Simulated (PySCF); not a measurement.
Gas-phase reaction: 2 CH2OH + CH3COOH → C4H10 (n-butane) + 4 O

Computed with PySCF and rigid-rotor harmonic-oscillator thermochemistry at 1 bar. 'Table' is the NASA 1993 thermochemical table (part measured, part estimated). S°(298 K) at PBE0/def2-TZVP differs from the NASA 1993 table for C4H10 (n-butane) (-9 J/mol/K); whether the harmonic model or the table's entry is off was not settled. † marks an energy on the PBE0/def2-TZVP geometry and frequencies; other levels use their own. MP2 and CCSD(T) freeze the core. 6-31G* has spherical d functions here. Open shells (unrestricted): CH2OH (multiplicity 2), O (multiplicity 3, electronic degeneracy 9); the rest are closed-shell singlets. Spin-orbit splitting is ignored; it lowers the true energy and changes the entropy of O. B3LYP is the form with VWN-RPA correlation. For this reaction the table lies outside the span of B3LYP, M06-2X, MP2, r2SCAN, ωB97M-V, ωB97X-V in their largest bases here; which side is off was not settled. No R ln 2 is added for the mirror-image form of CH2OH. MP2 isn't extrapolated to the basis-set limit; its ΔH°(298 K) is 1266.1 kJ in def2-SVP and 1371.7 kJ in def2-TZVPP. CCSD(T) isn't extrapolated to the basis-set limit. The harmonic model lacks anharmonicity and excited electronic states, which grow with temperature; levels with a mode under 35 cm⁻¹ are left out. Internal rotation in CH2OH, CH3COOH, C4H10 (n-butane) is treated as a harmonic vibration of one conformer, which makes the entropy rough. The table's entry may be an old estimate for CH2OH (not checked at source).

```tsv
level	ΔH°(298 K), kJ	minus table	ΔG°(1800 K), kJ
table	1321.0	-	955.9
B3LYP/def2-TZVP†	1334.7	13.7	990.6
CCSD(T)/def2-SVP†	1166.3	-154.7	822.2
HF/6-31G*	498.1	-822.9	143.3
MP2/def2-SVP†	1266.1	-54.9	922.1
MP2/def2-TZVPP†	1371.7	50.7	1027.6
PBE/def2-SVP	1493.6	172.6	1149.1
PBE/def2-TZVP†	1474.2	153.2	1130.2
PBE0/def2-SVP†	1333.7	12.7	989.6
LDA/def2-TZVP†	1786.0	465.0	1442.0
ωB97M-V/def2-TZVP†	1333.9	12.9	989.9
ωB97X-V/def2-TZVP†	1327.2	6.2	983.1
```
